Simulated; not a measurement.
Input for the program: R-B3LYP/def2-TZVPPD on H2O (SMILES O). Files ending in .json are basis or fitting sets from the Basis Set Exchange.

Input:
```yaml
crystal:
  periodic: [false, false, false]
  atoms:
    - {symbol: O, position_ang: [0.09649005, -0.38124144, 0.07613971]}
    - {symbol: H, position_ang: [0.78542324, -0.95395377, -0.27665189]}
    - {symbol: H, position_ang: [0.56608962, 0.32634946, 0.53390192]}
basis:
  gaussian:
    orbitals: def2-TZVPPD.json
hamiltonian:
  xc: {name: B3LYP}
scf: {lower_state_search: off}
```

Output:

```
WARN dft: RAYON_NUM_THREADS=2 ignored (pool sized by the plan → 2); use --threads N
Functional definition: B3LYP
these checks for a lower state are left out or cut short: stability, starts, cluster_reference, orbital_swaps, neighbouring_geometries, increment
integrals: 0.01 GiB planned
302 factors; their error is unknown
mean field: 0.12 GiB planned
mean field evaluation 1: about -2076.1380 eV, gradient 5.5e1 eV
mean field evaluation 2: about -2063.9889 eV, gradient 9.7e1 eV
mean field evaluation 4: about -2080.8341 eV, gradient 4.1e-1 eV
mean field evaluation 8: about -2080.8392 eV, gradient 1.5e-3 eV
mean field -2080.83920376 eV, -76.4694302947 hartree, gradient 5.0e-6 eV, S^2 0.000000; 0 other end points of the search recorded, 0 dependent functions left out
reference -2080.83939220 eV, -76.4694372197 hartree; 5, 5 occupied and 69, 69 virtual orbitals, 302 factors
Total energy: -2080.83939220 eV, -76.4694372197 hartree
Checks for a lower state left out: stability, starts, cluster_reference, orbital_swaps, neighbouring_geometries, increment
```

Self-consistency was reached.

Cost: very roughly 0.13 core-seconds.
